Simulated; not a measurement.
**[C3H7]+ (SMILES C[CH+]C): HSE06/cc-pVDZ**

What is the vertical ionisation energy of [C3H7]+ at HSE06/cc-pVDZ? 

The results are computed with an electronic-structure code.

## 1. The structure to begin with

[C3H7]+ has 10 atoms, charge +1, and is taken as a singlet. SMILES: `C[CH+]C`. Geometry: relaxed at PBE0-D4/def2-TZVP.

Bond lengths: C1–C2 1.428 Å, C2–C3 1.428 Å, C1–H4 1.119 Å, C1–H5 1.095 Å, C1–H6 1.088 Å, C2–H7 1.093 Å, C3–H8 1.095 Å, C3–H9 1.088 Å, C3–H10 1.119 Å. Some angles: C1–C2–C3 125.9°, C1–C2–H7 117.1°, C3–C2–H7 117.1°, C2–C1–H4 100.7°, C2–C1–H5 113.3°, C2–C1–H6 115.7°, C2–C3–H8 113.2°, C2–C3–H9 115.7°, C2–C3–H10 100.8°, H4–C1–H5 102.4°.

## 2. The energy at HSE06/cc-pVDZ

Input file job.yaml:

```yaml
crystal:
  periodic: [false, false, false]
  atoms:
    - symbol: C
      position_ang: [-0.816200, 0.873400, -0.464500]
    - symbol: C
      position_ang: [0.173500, -0.154700, -0.422500]
    - symbol: C
      position_ang: [0.696200, -0.765000, 0.757600]
    - symbol: H
      position_ang: [-1.706300, 0.291700, -0.812700]
    - symbol: H
      position_ang: [-0.666300, 1.585500, -1.282300]
    - symbol: H
      position_ang: [-1.064400, 1.329300, 0.491900]
    - symbol: H
      position_ang: [0.566100, -0.506600, -1.379700]
    - symbol: H
      position_ang: [0.930700, -1.826500, 0.627300]
    - symbol: H
      position_ang: [0.174400, -0.528000, 1.682600]
    - symbol: H
      position_ang: [1.712300, -0.299100, 0.802300]
basis:
  gaussian: {orbitals: cc-pVDZ}
total_charge: 1
hamiltonian: {xc: {name: HSE06}}
accuracy: high
output: {orbitals: {seedname: orbitals}}
```

Command:

```console
$ dft run job.yaml --threads 1 --pin off --max-ram 2610MiB --events-out events.jsonl --progress --plain --runs-dir runs
```

Log:

```text
Warning: RAYON_NUM_THREADS=1 ignored (pool sized by the plan → 1); use --threads N
Functional definition: HSE06
  name "HSE06"
  parameter a = 0.25
  parameter omega = 0.11/bohr
  exchange = pbe_x - a*pbe_x_sr(omega) + a*exact_x_sr(omega)
  correlation = pbe_c
1896 factors; integrals over basis functions are off by at most 3.4e-9 eV
94 factors; integrals over basis functions are off by at most 1.1e-9 eV
mean field evaluation 1: about -3202.4218 eV, gradient 6.4e1 eV
mean field evaluation 2: about -3201.4721 eV, gradient 6.4e1 eV
mean field evaluation 4: about -3212.3623 eV, gradient 2.9e0 eV
mean field evaluation 8: about -3212.3734 eV, gradient 4.3e-2 eV
mean field evaluation 16: about -3212.3734 eV, gradient 2.7e-6 eV
mean field -3212.37342717 eV, -118.0525460236 hartree, gradient 2.8e-8 eV, S^2 0.000000; 0 other end points of the search recorded, 0 dependent functions left out
reference -3212.37343035 eV, -118.0525461405 hartree; 12, 12 occupied and 65, 65 virtual orbitals, 1896 factors
Total energy: -3212.37343035 eV, -118.0525461405 hartree
```

It took 5.1 s on 1 thread of Arm Neoverse V1, shared host; peak memory 0.22 GiB.

## 3. Doublet [C3H7]2+ at the same level

Input file input.yaml:

```yaml
crystal:
  periodic: [false, false, false]
  atoms:
    - symbol: C
      position_ang: [-0.816200, 0.873400, -0.464500]
    - symbol: C
      position_ang: [0.173500, -0.154700, -0.422500]
    - symbol: C
      position_ang: [0.696200, -0.765000, 0.757600]
    - symbol: H
      position_ang: [-1.706300, 0.291700, -0.812700]
    - symbol: H
      position_ang: [-0.666300, 1.585500, -1.282300]
    - symbol: H
      position_ang: [-1.064400, 1.329300, 0.491900]
    - symbol: H
      position_ang: [0.566100, -0.506600, -1.379700]
    - symbol: H
      position_ang: [0.930700, -1.826500, 0.627300]
    - symbol: H
      position_ang: [0.174400, -0.528000, 1.682600]
    - symbol: H
      position_ang: [1.712300, -0.299100, 0.802300]
basis:
  gaussian:
    orbitals: cc-pVDZ
total_charge: 2
magnetization:
  spin_polarized: true
  initial_magnetization: 1
hamiltonian:
  xc: {name: HSE06}
accuracy: high
output: {orbitals: {seedname: orbitals}}
```

Command:

```console
$ dft run input.yaml --threads 1 --pin off --max-ram 2610MiB --events-out events.jsonl --progress --plain --runs-dir runs
```

Log, cut to the lines that bear on the results:

```text
Warning: RAYON_NUM_THREADS=1 ignored (pool sized by the plan → 1); use --threads N
[... 6 set-up lines as earlier in the session ...]
1896 factors; integrals over basis functions are off by at most 3.4e-9 eV
94 factors; integrals over basis functions are off by at most 1.1e-9 eV
mean field evaluation 1: about -3180.5485 eV, gradient 5.0e1 eV
mean field evaluation 2: about -3181.1553 eV, gradient 4.8e1 eV
mean field evaluation 4: about -3192.9465 eV, gradient 3.2e0 eV
mean field evaluation 8: about -3193.2060 eV, gradient 1.8e-1 eV
mean field evaluation 16: about -3193.2078 eV, gradient 4.3e-3 eV
mean field evaluation 32: about -3193.2078 eV, gradient 2.4e-7 eV
mean field evaluation 64: about -3192.9549 eV, gradient 1.4e0 eV
mean field -3193.20776938 eV, -117.3482210907 hartree, gradient 3.2e-8 eV, S^2 0.754967; 6 other end points of the search recorded, 0 dependent functions left out
reference -3193.20777228 eV, -117.3482211973 hartree; 12, 11 occupied and 65, 66 virtual orbitals, 1896 factors
Total energy: -3193.20777228 eV, -117.3482211973 hartree
```

Run time: 29 s. Hardware: 1 thread of Arm Neoverse V1, shared host; peak memory 0.32 GiB.

## 4. Outcome

At HSE06/cc-pVDZ:

| quantity | value |
| --- | --- |
| singlet [C3H7]+: total energy | -118.05255 Eh |
| singlet [C3H7]+: HOMO energy | -16.29 eV |
| singlet [C3H7]+: LUMO energy | -9.55 eV |
| singlet [C3H7]+: HOMO–LUMO gap | 6.74 eV |
| doublet [C3H7]2+: total energy | -117.34822 Eh |
| doublet [C3H7]2+: HOMO energy (highest over α and β) | -23.45 eV |
| doublet [C3H7]2+: LUMO energy (lowest over α and β) | -22.04 eV |
| doublet [C3H7]2+: ⟨S²⟩ | 0.755 |
| vertical ionisation energy (to the doublet dication) | 19.166 eV |

Removing an electron at fixed nuclei costs 19.17 eV (442 kcal/mol). −ε(HOMO) before ionisation, 16.29 eV, is 2.88 eV below this ionisation energy.
